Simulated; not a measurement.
Born–Oppenheimer molecular dynamics of H₈Si₂ (10 atoms, charge 0, multiplicity 1). It starts at the highest image of a converged band. Of that band: A structure lower than the first end lies on the path between it and the top, so the climb from that side starts below the end, which may itself be a saddle point or a shallow side well. Neighbouring images differ by up to 2.3 eV, so the band resolves the path poorly. A vibrational analysis at the climbing image gives one clearly imaginary mode, 1626i cm⁻¹: a first-order saddle point.

Theory: RKS PBE0-D4/def2-SVPD.

* ensemble: NVE (velocity Verlet)
* time step: 0.5 fs
* steps asked: 200
* starting velocities drawn for: 100 K
* seed: 5977

First frame:

```xyz
10
Properties=species:S:1:pos:R:3
Si -0.477 -1.131 -0.117
Si 0.381 1.379 -0.017
H 0.111 -2.158 -1.034
H -1.394 -1.490 1.004
H -1.387 -0.340 -1.069
H 0.750 -0.353 0.614
H 0.842 -1.461 0.948
H 1.494 2.018 0.760
H 0.608 1.570 -1.479
H -0.928 1.968 0.389
```

Q: What does the run give?

A: All steps were run.

- steps done: 200
- time covered: 100 fs
- mean temperature over the second half: 2215 K
- spread of the potential energy over the second half: 29.6 meV per atom
- mean potential energy of the second half above the start: -218.7 meV per atom

The conserved energy stayed within 0.43 meV per atom of its start (net change -0.38 meV per atom), so the integration is sound. The kinetic energy rose, since the run started high on the potential surface and went downhill. It ends in pieces (H2 + H6Si2), so much of that is their flight and rotation, not heat. A run of 0.1 ps of so small a system gives no equilibrium averages. The orbitals stay closed-shell, which can raise the energy where a bond breaks towards radicals; this wasn't checked here.

Q: What happens to the structure?

A: Between its relaxed ends the band would form Si1–H7, Si2–H6 and break Si1–Si2, H6–H7. These pairs go: Si1–H7 1.73 → 12.41 Å, Si2–H6 1.88 → 12.99 Å, Si1–Si2 2.65 → 2.66 Å, H6–H7 1.16 → 0.75 Å. In the last frame they stand as before the step (other bonds may differ from the relaxed reactants and products). Also parted: Si1–H6 1.63 → 12.69 Å. It ends as H2 + H6Si2. Pairs count as bonded within 1.25 times the sum of covalent radii (0.12 Å more for H–H). This is one draw of velocities; another would differ in detail.

Q: How do temperature and energy run in time?

A: 
```csv
time (fs),T (K),potential energy less start (eV),conserved less start (meV/atom)
0.0,100,0.000,0.00
3.0,54,0.047,0.03
6.0,36,0.066,0.03
9.0,69,0.032,0.04
12.0,226,-0.129,0.09
15.0,636,-0.555,-0.07
18.0,1389,-1.336,-0.31
21.0,1906,-1.867,0.01
24.0,2270,-2.243,0.13
27.0,2501,-2.483,-0.08
30.0,2622,-2.610,-0.20
33.0,2602,-2.588,-0.10
36.0,2531,-2.512,0.13
39.0,2580,-2.567,-0.29
42.0,2489,-2.473,-0.30
45.0,2270,-2.244,-0.03
48.0,2036,-2.000,0.24
51.0,1887,-1.846,0.12
54.0,1941,-1.908,-0.38
57.0,1977,-1.944,-0.37
60.0,2008,-1.972,0.08
63.0,2141,-2.107,0.29
66.0,2332,-2.308,0.02
69.0,2569,-2.557,-0.36
72.0,2646,-2.636,-0.35
75.0,2597,-2.581,0.12
78.0,2598,-2.583,0.09
81.0,2536,-2.521,-0.10
84.0,2413,-2.394,-0.23
87.0,2201,-2.175,-0.15
90.0,2012,-1.975,0.15
93.0,1983,-1.948,-0.16
96.0,1935,-1.899,-0.22
99.0,1873,-1.834,-0.09
```

The run took 3 min on 2 threads of Intel(R) Xeon(R) 6975P-C (Granite Rapids), with other jobs on the host, peak memory 0.3 GiB.
